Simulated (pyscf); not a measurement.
Substitution at C: H₃C–Te–CH₃ + H• → H₃C–Te• + CH₄

Gas phase, doublet surface, charge 0. Bonds broken: Te1–C2. Bonds formed: C2–H10. Optimised with ωB97X-D3(BJ)/def2-SVP in PySCF.

Transition state (Å):

```xyz
10

Te     0.4936     0.8787     0.2125
C     -1.7263     0.4793     0.7740
C      0.4254    -0.5762    -1.3598
H     -2.1990     0.7503    -0.1731
H     -1.6552    -0.5810     1.0283
H     -1.8369     1.1825     1.6034
H      1.4159    -0.6026    -1.8354
H     -0.3251    -0.2910    -2.1091
H      0.1978    -1.5690    -0.9491
H     -3.3142     0.1664     1.1464
```

One imaginary mode, 1337i cm⁻¹; descent along it reached the two sides named.

| bond | change | reactant side (Å) | saddle | product side |
|---|---|---|---|---|
| Te1–C2 | breaks | 2.141 | 2.324 | 3.8 |
| C2–H10 | forms | 3.7 | 1.661 | 1.100 |

Electronic energies relative to the separated reactants (eV):

```
level                   barrier  reaction energy  reverse barrier
----------------------  -------  ---------------  ---------------
ωB97X-D3(BJ)/def2-TZVP     0.59            -2.05             2.64
PBE/def2-TZVP              0.26            -2.07             2.32
r²SCAN/def2-TZVP           0.21            -2.18             2.39
B3LYP-D3(BJ)/def2-TZVP     0.28            -2.23             2.52
PBE0-D3(BJ)/def2-TZVP      0.38            -2.07             2.45
M06-2X/def2-TZVP           0.44            -2.41             2.86
ωB97M-D3(BJ)/def2-TZVP     0.52            -2.25             2.77
HF/def2-TZVP               0.92            -2.35             3.27
```

With ωB97M-D3(BJ)/def2-TZVP energies and thermal terms (ideal gas, 1 atm, RRHO with modes under 100 cm⁻¹ raised to 100, one conformer, R ln 2 for chiral ones without a mode under 150 cm⁻¹), in eV:

```tsv
T (K)	ΔH‡	ΔG‡	ΔH	ΔG
298	0.53	0.81	-2.10	-2.17
600	0.51	1.09	-2.17	-2.22
900	0.49	1.39	-2.23	-2.23
1200	0.48	1.68	-2.29	-2.22
```

Abstraction by the radical was not located in this set and often lies lower. One saddle was located; it need not be the lowest between these sides. The angle at the attacked C is 179°. Elements past Kr carry the def2 core potentials, without spin-orbit coupling.
